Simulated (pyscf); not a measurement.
Homolytic dissociation enthalpies at 298 K of B–Br, B–Cl, B–F bonds in 8 gas-phase molecules, in kcal/mol. Optimised with ωB97X-D3(BJ)/def2-SVP in PySCF. Correlated levels are frozen-core, on RHF or UHF. ΔMP2 is the change of the MP2 total energy from the triple- to the quadruple-zeta basis. Both columns use the same structures and thermal terms. Rows were drawn at random from the closed-shell molecules with such a bond whose radicals are computed, keep their shape and have no isomer in the data more than 5 kcal/mol lower.

```csv
row,molecule,radicals,PBE/def2-TZVP,CCSD(T)/def2-TZVPP + ΔMP2(QZVPP)
1,HO–B(Cl)–Cl,[HO–B–Cl]• + Cl•,119.7,120.3
2,H₂N–B(NH₂)–F,[H₂N–B–NH₂]• + F•,166.6,167.7
3,HO–B(OH)–Cl,[HO–B–OH]• + Cl•,121.3,122.5
4,HO–B(OH)–F,[HO–B–OH]• + F•,167.9,169.2
5,F–BH–Cl,F• + [HB–Cl]•,169.1,?
6,Br–BH–Br,Br• + [HB–Br]•,106.3,106.9
7,H₂N–B(F)–Cl,[H₂N–B–Cl]• + F•,165.6,165.6
8,F–B(F)–Cl,[F–B–F]• + Cl•,121.4,121.8
```

Fit a line that carries the PBE values to the last column and predict row 5.

In the 7 complete rows the last column lies 0.0 to 1.3 kcal/mol from PBE (mean 0.7, median 0.6). Least squares gives y = 0.7 + 1.00·x with residuals of 0.4 kcal/mol (root mean square). For row 5: 0.7 + 1.00 × 169.1 = 169.8 kcal/mol, an extrapolation. The computed value is 167.5 kcal/mol, 2.3 under the line. The CCSD(T) − MP2 part came from the unnamed code, without density fitting, on the same reference. The frozen core leaves the outer d or s,p core shells of the metals and heavy elements correlated in the MP2 and CC values, and def2-TZVPP describes them poorly, which can shift differences by a few kcal/mol. Left out: the spin-orbit lowering of Br, Cl, F, which is large for Br, Se, Te and I. Elements up to Kr have no core potential and no relativistic terms here.
